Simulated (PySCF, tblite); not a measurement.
# C4H6O: deprotonation

Aim: compute the deprotonation of C4H6O (`O=C1CCC1`).

Programs: tblite 0.8.0 and PySCF 2.14.0, with routines of our own; each step states its level. All values are computed. Atoms count from 0.

## (1) The system as given

11 atoms, charge 0, multiplicity 1; geometry from: start built from the parent or by distance geometry.

## (2) Geometry optimisation with GFN2-xTB

What the job is given:

```
{"job": {"kind": "relax", "xc": "GFN2-xTB", "basis": "xTB"}, "charge": 0, "multiplicity": 1}
O      2.051400    -0.625000    -0.959600
C      1.019900    -0.225600    -0.400400
C      0.158000     0.964200    -0.372800
C     -0.984200    -0.020900    -0.111100
C      0.111000    -0.780200     0.686300
H      0.294200     1.550900     0.533500
H      0.069200     1.508900    -1.333100
H     -1.785600     0.336300     0.552900
H     -1.308500    -0.577800    -1.015400
H      0.372900    -0.264000     1.635000
H      0.012600    -1.861600     0.732900
```

Command:

```
OMP_NUM_THREADS=1 python redox_run.py task.json out
```

The driver reads the jobs from task.json and runs them one after another.

Log:

```text
step      E/eV     max force
  0    -425.33281    3.978
  1    -425.50247    5.742
  2    -425.70050    1.190
  3    -425.78460    0.822
  4    -425.84062    0.606
  5    -425.86418    0.547
  6    -425.89288    0.560
  7    -425.90983    0.400
  8    -425.92056    0.341
  9    -425.92943    0.323
 10    -425.94177    0.489
 11    -425.95748    0.515
 12    -425.97666    0.343
 13    -425.99398    0.284
 14    -426.00549    0.395
 15    -426.01437    0.419
 16    -426.02316    0.312
 17    -426.03090    0.222
 18    -426.03879    0.293
 19    -426.04854    0.364
 20    -426.06009    0.460
 21    -426.07228    0.430
 22    -426.08426    0.351
 23    -426.09521    0.332
 24    -426.10452    0.350
 25    -426.11200    0.403
 26    -426.11719    0.355
 27    -426.12027    0.164
 28    -426.10847    1.130
 29    -426.12273    0.155
 30    -426.12356    0.075
 31    -426.12491    0.059
 32    -426.12581    0.075
 33    -426.12620    0.076
 34    -426.12678    0.056
 35    -426.12707    0.042
 36    -426.12727    0.040
 37    -426.12738    0.056
 38    -426.12750    0.057
 39    -426.12759    0.039
 40    -426.12766    0.018
 41    -426.12771    0.023
 42    -426.12775    0.026
 43    -426.12779    0.019
 44    -426.12782    0.015
 45    -426.12783    0.013
 46    -426.12784    0.009
```

Relaxation path: (not every step is listed)

```tsv
step	energy from step 0 (eV)	largest force (eV/Å)
0	0.0000	3.9784
1	-0.1697	5.7418
2	-0.3677	1.1899
3	-0.4518	0.8219
4	-0.5078	0.6055
5	-0.5314	0.5467
6	-0.5601	0.5596
7	-0.5770	0.3996
8	-0.5878	0.3409
11	-0.6247	0.5151
14	-0.6727	0.3950
17	-0.6981	0.2216
20	-0.7273	0.4599
23	-0.7624	0.3322
26	-0.7844	0.3552
29	-0.7899	0.1550
32	-0.7930	0.0749
35	-0.7943	0.0425
38	-0.7947	0.0565
41	-0.7949	0.0232
42	-0.7949	0.0258
43	-0.7950	0.0189
44	-0.7950	0.0148
45	-0.7950	0.0127
46	-0.7950	0.0094
```

Close pairs (by a distance rule), those that changed most:

```tsv
bond	before (Å)	after (Å)	change (Å)
C1–C2	1.469	1.514	+0.045
O0–C1	1.239	1.196	-0.044
C3–H8	1.110	1.087	-0.023
C4–H9	1.111	1.088	-0.023
C2–H6	1.108	1.089	-0.019
C3–H7	1.100	1.087	-0.013
C3–C4	1.553	1.540	-0.013
C2–C3	1.531	1.540	+0.009
```

The final coordinates are the input of the step that follows.

## (3) Vibrational analysis with GFN2-xTB

What the job is given:

```
{"job": {"kind": "ir", "xc": "GFN2-xTB", "basis": "xTB"}, "charge": 0, "multiplicity": 1}
O      2.326942    -0.176355    -0.248925
C      1.141013    -0.086083    -0.124470
C      0.112238     0.927375    -0.579116
C     -0.977374     0.073037     0.095546
C      0.089405    -0.940476     0.550351
H      0.262033     1.920073    -0.158093
H      0.035743     1.023816    -1.660746
H     -1.495160     0.572700     0.910561
H     -1.712297    -0.335026    -0.593919
H      0.226319    -1.032735     1.626254
H      0.001989    -1.940985     0.130629
```

Log:

```text
mode    cm-1     km/mol
  1      75.4      6.77
  2     406.1      0.62
  3     479.8     13.68
  4     657.6      0.00
  5     692.2      0.39
  6     767.7     13.88
  7     909.0      3.83
  8     948.4      0.00
  9    1026.6      8.79
 10    1042.4     12.60
 11    1052.3      1.42
 12    1073.9    132.63
 13    1159.6      0.59
 14    1166.6      0.00
 15    1205.3      6.78
 16    1222.7      6.65
 17    1252.6      3.43
 18    1416.6     24.62
 19    1423.5      5.20
 20    1481.3      0.98
 21    1859.2    476.76
 22    2999.0      3.38
 23    3002.9      0.05
 24    3013.3      6.05
 25    3015.5     21.97
 26    3029.1     46.58
 27    3032.5     29.86
ZPE 235.729  H(298)-E 250.855  G(298)-E 164.850 kJ/mol  S 288.46 J/(mol K)
```

The strongest bands and the atoms that carry them (share of the mass-weighted mode):

```tsv
cm⁻¹	km/mol	atoms
480	13.7	O0 40 %, C2 16 %, C4 16 %, C1 12 %
768	13.9	H7 26 %, H8 26 %
1074	132.6	C1 59 %, C4 13 %, C2 12 %
1417	24.6	H10 24 %, H9 24 %, H6 22 %, H5 22 %
1859	476.8	C1 65 %, O0 34 %
3016	22.0	H9 38 %, H10 38 %
3029	46.6	H7 40 %, H8 35 %
3032	29.9	H8 50 %, H7 45 %
```

## (4) Relaxing the molecule at PBE0-D3(BJ)/ma-def2-SVP

Settings changed since step 3:

```diff
@@ -1,2 +1,2 @@
-{"job": {"kind": "ir", "xc": "GFN2-xTB", "basis": "xTB"}, "charge": 0, "multiplicity": 1}
+{"job": {"xc": "PBE0", "basis": "ma-def2-SVP", "d3": "d3bj", "grid": 1, "kind": "geom"}, "charge": 0, "multiplicity": 1}
 O      2.326942    -0.176355    -0.248925
```

Log:

```text
step   0  E = -230.80797729  max force = 0.008957
step   1  E = -230.80890319  max force = 0.002099
step   2  E = -230.80891249  max force = 0.000080
optimisation converged
```

It took 7.8 s on 1 thread of Intel Xeon 6975P-C, shared host.

Along the way:

```tsv
step	energy from step 0 (eV)	largest force component (eV/Å)
0	0.0000	0.4606
1	-0.0252	0.1079
2	-0.0254	0.0041
```

Close pairs (by a distance rule), those that changed most:

```tsv
bond	before (Å)	after (Å)	change (Å)
C4–H9	1.088	1.102	+0.013
C4–H10	1.088	1.102	+0.013
C2–H5	1.089	1.102	+0.013
C2–H6	1.089	1.102	+0.013
C3–H8	1.087	1.098	+0.011
C1–C4	1.514	1.525	+0.011
C3–H7	1.087	1.098	+0.011
C1–C2	1.514	1.525	+0.011
```

The next job starts from the end point, and lists it.

```tsv
at the end point	value
point group (found at 0.08 Å tolerance)	C2v
rotational constants (GHz, main isotopes)	10.915, 4.836, 3.579
dipole moment (D)	3.13
```

## (5) Harmonic vibrations (C4H6O): PBE0-D3(BJ)/ma-def2-SVP

What the job is given:

```
{"job": {"xc": "PBE0", "basis": "ma-def2-SVP", "d3": "d3bj", "grid": 2, "kind": "hessian"}, "charge": 0, "multiplicity": 1}
O      2.327800    -0.188624    -0.252446
C      1.142199    -0.090972    -0.124145
C      0.113943     0.936687    -0.583981
C     -0.981677     0.077250     0.095144
C      0.082331    -0.949011     0.558329
H      0.280717     1.940330    -0.160951
H      0.052552     1.036200    -1.679554
H     -1.510225     0.582663     0.914699
H     -1.729324    -0.330503    -0.598603
H      0.231196    -1.043203     1.645990
H      0.002596    -1.964116     0.137459
```

Log:

```text
coarse grid: 9152 points
cycle   1  E = -230.6617260049  dE =  6.563e-01  |g| = 7.025e-01  |ddm| = 3.858e+00
cycle   2  E = -230.3269799013  dE =  3.347e-01  |g| = 1.485e+00  |ddm| = 2.179e+00
cycle   3  E = -230.7625339973  dE = -4.356e-01  |g| = 1.392e-01  |ddm| = 1.544e+00
cycle   4  E = -230.7669652220  dE = -4.431e-03  |g| = 4.887e-02  |ddm| = 1.894e-01
cycle   5  E = -230.7675408354  dE = -5.756e-04  |g| = 5.628e-03  |ddm| = 5.946e-02
cycle   6  E = -230.7675466206  dE = -5.785e-06  |g| = 2.213e-03  |ddm| = 7.676e-03
final grid: 88272 points
cycle   7  E = -230.8089274327  dE =  2.545e-06  |g| = 1.303e-02  |ddm| = 4.544e-02
cycle   8  E = -230.8088233415  dE =  1.041e-04  |g| = 2.636e-02  |ddm| = 3.383e-02
cycle   9  E = -230.8089620229  dE = -1.387e-04  |g| = 1.825e-03  |ddm| = 2.329e-02
cycle  10  E = -230.8089627873  dE = -7.644e-07  |g| = 1.124e-04  |ddm| = 1.751e-03
cycle  11  E = -230.8089627903  dE = -3.006e-09  |g| = 2.371e-05  |ddm| = 2.596e-04
cycle  12  E = -230.8089627904  dE = -1.083e-10  |g| = 1.298e-05  |ddm| = 5.262e-05
cycle  13  E = -230.8089627905  dE = -4.093e-11  |g| = 1.337e-06  |ddm| = 1.395e-05
converged SCF energy = -230.8089627905

mode    cm-1
  1     -23.9
  2     403.5
  3     474.4
  4     604.0
  5     687.3
  6     737.5
  7     856.6
  8     950.8
  9     963.8
 10    1001.2
 11    1087.3
 12    1119.0
 13    1194.9
 14    1212.9
 15    1214.0
 16    1242.4
 17    1276.6
 18    1390.8
 19    1406.7
 20    1469.4
 21    1929.3
 22    3081.3
 23    3085.3
 24    3108.9
 25    3144.2
 26    3149.0
 27    3174.4
ZPE 239.190  H(298)-E 254.745  G(298)-E 167.317 kJ/mol  S 293.23 J/(mol K)
```

Run time: 2.1 min. Hardware: 1 thread of Intel Xeon 6975P-C, shared host; peak memory 1.7 GiB.

Zero-point energy 239.19 kJ/mol (xTB gave 235.73). The log holds an imaginary mode, so this geometry is no minimum and the value is not that of one.

## (6) Single point (C4H6O): wB97X-D3(BJ)/ma-def2-TZVP

Geometry: PBE0-D3(BJ)/ma-def2-SVP.

Settings changed since step 5:

```diff
@@ -1,2 +1,2 @@
-{"job": {"xc": "PBE0", "basis": "ma-def2-SVP", "d3": "d3bj", "grid": 2, "kind": "hessian"}, "charge": 0, "multiplicity": 1}
+{"job": {"kind": "sp", "xc": "wB97X", "basis": "ma-def2-TZVP", "d3": "d3bj", "grid": 2}, "charge": 0, "multiplicity": 1}
 O      2.327800    -0.188624    -0.252446
```

Log:

```text
coarse grid: 9152 points
cycle   1  E = -231.2941875944  dE =  9.253e-01  |g| = 7.843e-01  |ddm| = 2.451e+00
cycle   2  E = -231.1783449386  dE =  1.158e-01  |g| = 1.190e+00  |ddm| = 1.183e+00
cycle   3  E = -231.4213119786  dE = -2.430e-01  |g| = 5.095e-02  |ddm| = 6.817e-01
cycle   4  E = -231.4219865676  dE = -6.746e-04  |g| = 2.880e-02  |ddm| = 8.540e-02
cycle   5  E = -231.4222153110  dE = -2.287e-04  |g| = 6.792e-03  |ddm| = 3.684e-02
cycle   6  E = -231.4222361351  dE = -2.082e-05  |g| = 1.837e-03  |ddm| = 1.454e-02
cycle   7  E = -231.4222384156  dE = -2.281e-06  |g| = 5.984e-04  |ddm| = 6.179e-03
final grid: 88272 points
cycle   8  E = -231.4133026358  dE = -3.873e-05  |g| = 5.046e-03  |ddm| = 6.360e-02
cycle   9  E = -231.4132997120  dE =  2.924e-06  |g| = 6.624e-03  |ddm| = 7.245e-03
cycle  10  E = -231.4133071132  dE = -7.401e-06  |g| = 3.643e-04  |ddm| = 3.496e-03
cycle  11  E = -231.4133071380  dE = -2.476e-08  |g| = 1.673e-04  |ddm| = 6.262e-04
cycle  12  E = -231.4133071449  dE = -6.941e-09  |g| = 2.064e-05  |ddm| = 1.614e-04
converged SCF energy = -231.4133071449
```

It took 10 s on 1 thread of Intel Xeon 6975P-C, shared host; peak memory 0.68 GiB.

## (7) Relaxing the molecule with GFN2-xTB

This step treats C4H5O−, `[O-]C1=CCC1`.

What the job is given:

```
{"job": {"kind": "relax", "xc": "GFN2-xTB", "basis": "xTB"}, "charge": -1, "multiplicity": 1}
O      2.344000    -0.194700    -0.257700
C      1.131500    -0.082300    -0.147200
C      0.131400     0.929100    -0.580800
C     -0.984200     0.091900     0.074500
C      0.079100    -0.952900     0.569700
H      0.041600     1.034500    -1.688300
H     -1.509800     0.588500     0.903700
H     -1.717900    -0.321500    -0.593600
H      0.240200    -1.050000     1.644800
H     -0.006800    -1.966800     0.142800
```

Log:

```text
step      E/eV     max force
  0    -416.21716    3.725
  1    -416.38212    2.595
  2    -416.48781    1.064
  3    -416.56212    1.041
  4    -416.65740    1.256
  5    -416.75235    1.113
  6    -416.78520    0.597
  7    -416.82545    0.611
  8    -416.85073    0.563
  9    -416.86956    0.430
 10    -416.88704    0.314
 11    -416.89928    0.362
 12    -416.90637    0.199
 13    -416.90891    0.153
 14    -416.91125    0.149
 15    -416.91358    0.171
 16    -416.91586    0.127
 17    -416.91780    0.120
 18    -416.91968    0.142
 19    -416.92148    0.165
 20    -416.92300    0.124
 21    -416.92426    0.104
 22    -416.92557    0.123
 23    -416.92690    0.134
 24    -416.92799    0.112
 25    -416.92883    0.093
 26    -416.92967    0.094
 27    -416.93082    0.138
 28    -416.93208    0.125
 29    -416.93287    0.068
 30    -416.93318    0.052
 31    -416.93336    0.037
 32    -416.93350    0.040
 33    -416.93361    0.028
 34    -416.93366    0.015
 35    -416.93368    0.011
 36    -416.93369    0.012
 37    -416.93370    0.009
```

The steps of the relaxation: (not every step is listed)

```tsv
step	energy from step 0 (eV)	largest force (eV/Å)
0	0.0000	3.7254
1	-0.1650	2.5953
2	-0.2707	1.0635
3	-0.3450	1.0406
4	-0.4402	1.2564
5	-0.5352	1.1132
6	-0.5680	0.5967
7	-0.6083	0.6114
8	-0.6336	0.5634
10	-0.6699	0.3135
12	-0.6892	0.1989
14	-0.6941	0.1486
16	-0.6987	0.1269
18	-0.7025	0.1423
20	-0.7058	0.1244
22	-0.7084	0.1227
24	-0.7108	0.1121
26	-0.7125	0.0937
28	-0.7149	0.1253
30	-0.7160	0.0519
32	-0.7163	0.0405
33	-0.7165	0.0277
34	-0.7165	0.0149
35	-0.7165	0.0115
36	-0.7165	0.0117
37	-0.7165	0.0093
```

Distances of close pairs at the start and the end, largest changes first:

```tsv
bond	before (Å)	after (Å)	change (Å)
C1–C2	1.487	1.363	-0.124
C2–C3	1.541	1.500	-0.041
C2–H5	1.116	1.082	-0.034
O0–C1	1.223	1.254	+0.031
C3–H7	1.075	1.105	+0.030
C3–C4	1.571	1.541	-0.030
C1–C4	1.543	1.562	+0.019
C4–H9	1.103	1.095	-0.009
```

The next job starts from the end point, and lists it.

## (8) Harmonic vibrations with GFN2-xTB

What the job is given:

```
{"job": {"kind": "ir", "xc": "GFN2-xTB", "basis": "xTB"}, "charge": -1, "multiplicity": 1}
O      2.360748    -0.280506    -0.350520
C      1.120032    -0.129444    -0.249766
C      0.132864     0.679246    -0.729003
C     -0.979009     0.004056     0.017980
C      0.090097    -0.943163     0.596034
H      0.099291     1.521123    -1.407393
H     -1.508882     0.604743     0.779193
H     -1.753609    -0.502900    -0.585520
H      0.216515    -0.882954     1.681777
H     -0.028889    -1.994521     0.315056
```

Log:

```text
mode    cm-1     km/mol
  1     208.8      0.06
  2     468.6     11.39
  3     494.9     12.06
  4     541.7     34.25
  5     718.7      2.88
  6     831.4      0.00
  7     881.2     53.83
  8     967.5      8.67
  9    1014.4      1.14
 10    1037.2     12.59
 11    1046.9      0.02
 12    1149.4     23.25
 13    1154.5      0.10
 14    1188.7      0.81
 15    1238.5      3.31
 16    1303.8    139.02
 17    1476.2     12.88
 18    1516.1     82.19
 19    1791.2    760.06
 20    2721.9    205.00
 21    2798.2    310.09
 22    2893.9    198.13
 23    2918.0    193.57
 24    2999.8    228.14
ZPE 199.546  H(298)-E 213.888  G(298)-E 128.245 kJ/mol  S 287.25 J/(mol K)
```

The strongest bands and the atoms that carry them (share of the mass-weighted mode):

```tsv
cm⁻¹	km/mol	atoms
1304	139.0	C2 38 %, O0 18 %, C1 17 %, H5 10 %
1516	82.2	H6 44 %, H7 44 %
1791	760.1	C1 68 %, O0 15 %, C2 14 %
2722	205.0	H7 46 %, H6 45 %
2798	310.1	H6 49 %, H7 48 %
2894	198.1	H9 45 %, H8 45 %
2918	193.6	H8 48 %, H9 47 %
3000	228.1	H5 92 %
```

## (9) Geometry optimisation at PBE0-D3(BJ)/ma-def2-SVP

This step treats C4H5O−, `[O-]C1=CCC1`.

Settings changed since step 8:

```diff
@@ -1,2 +1,2 @@
-{"job": {"kind": "ir", "xc": "GFN2-xTB", "basis": "xTB"}, "charge": -1, "multiplicity": 1}
+{"job": {"xc": "PBE0", "basis": "ma-def2-SVP", "d3": "d3bj", "grid": 1, "kind": "geom"}, "charge": -1, "multiplicity": 1}
 O      2.360748    -0.280506    -0.350520
```

Log:

```text
step   0  E = -230.21368387  max force = 0.024256
step   1  E = -230.21537865  max force = 0.002495
step   2  E = -230.21540059  max force = 0.000348
step   3  E = -230.21540005  max force = 0.000124
optimisation converged
```

Run time: 15 s. Hardware: 1 thread of Intel Xeon 6975P-C, shared host.

Relaxation path:

```tsv
step	energy from step 0 (eV)	largest force component (eV/Å)
0	0.0000	1.2473
1	-0.0461	0.1283
2	-0.0467	0.0179
3	-0.0467	0.0064
```

Distances of close pairs at the start and the end, largest changes first:

```tsv
bond	before (Å)	after (Å)	change (Å)
C1–C2	1.363	1.396	+0.033
C2–H5	1.082	1.097	+0.016
C4–H8	1.095	1.107	+0.012
C4–H9	1.095	1.107	+0.012
C3–C4	1.541	1.553	+0.012
C2–C3	1.500	1.510	+0.010
C3–H6	1.105	1.114	+0.009
C3–H7	1.105	1.114	+0.009
```

The next job starts from the end point, and lists it.

```tsv
at the end point	value
point group (found at 0.08 Å tolerance)	Cs
rotational constants (GHz, main isotopes)	12.489, 4.792, 3.623
```

(Part 1 of 3 ends here.)
